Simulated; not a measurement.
Input (BLYP/def2-TZVPD):

Input:
```yaml
crystal:
  periodic: [false, false, false]
  atoms:
    - {symbol: O, position_ang: [0.00099809, 0.01389308, 1.14711140]}
    - {symbol: C, position_ang: [0.00924645, 1.12452499, 0.24677396]}
    - {symbol: C, position_ang: [-0.00831003, -1.06235820, 0.31731738]}
    - {symbol: C, position_ang: [0.00561935, 0.80061591, -1.07178213]}
    - {symbol: C, position_ang: [-0.00608590, -0.66131746, -0.98413576]}
    - {symbol: H, position_ang: [0.01719716, 2.05952955, 0.79186404]}
    - {symbol: H, position_ang: [-0.01570943, -2.02795876, 0.80476096]}
    - {symbol: H, position_ang: [-0.01229172, -1.35150690, -1.82255693]}
basis:
  gaussian:
    orbitals: def2-TZVPD
hamiltonian:
  xc: {name: BLYP}
total_charge: -1
output: {forces: true}
```

Output:

```
Functional definition: BLYP
integrals: 0.10 GiB planned
1033 factors; their error is unknown
mean field: 1.02 GiB planned
mean field evaluation 1: about -6231.8354 eV, gradient 6.5e1 eV
mean field evaluation 2: about -6080.4374 eV, gradient 2.0e2 eV
mean field evaluation 4: about -6239.9451 eV, gradient 3.2e1 eV
mean field evaluation 8: about -6242.3553 eV, gradient 2.3e-1 eV
mean field evaluation 16: about -6242.3198 eV, gradient 1.6e-3 eV
mean field -6242.31978875 eV, -229.4010210401 hartree, gradient 1.7e-5 eV, S^2 0.000000; 0 other end points of the search recorded, 0 dependent functions left out
the calculation of the forces begins
reference -6242.32014120 eV, -229.4010339927 hartree; 18, 18 occupied and 197, 197 virtual orbitals, 1033 factors
Total energy: -6242.32014120 eV, -229.4010339927 hartree
Atom 0 at     0.000998     0.013893     1.147111 Å, force     0.001661     0.132215     0.772235 eV/Å
Atom 1 at     0.009246     1.124525     0.246774 Å, force     0.004298     0.532660     0.011146 eV/Å
Atom 2 at    -0.008310    -1.062358     0.317317 Å, force    -0.004328    -0.540026     0.027319 eV/Å
Atom 3 at     0.005619     0.800616    -1.071782 Å, force    -0.000478    -0.027121    -0.336529 eV/Å
Atom 4 at    -0.006086    -0.661317    -0.984136 Å, force     0.000067     0.059385    -0.532428 eV/Å
Atom 5 at     0.017197     2.059530     0.791864 Å, force     0.001708     0.200859     0.117642 eV/Å
Atom 6 at    -0.015709    -2.027959     0.804761 Å, force    -0.001664    -0.217630     0.114398 eV/Å
Atom 7 at    -0.012292    -1.351507    -1.822557 Å, force    -0.001264    -0.140342    -0.173782 eV/Å
Dipole moment:    -0.004626    -0.643327     0.717511 e Å
```

It need not be the lowest isomer of its formula. Whether it binds its extra electron was not tested at this geometry.
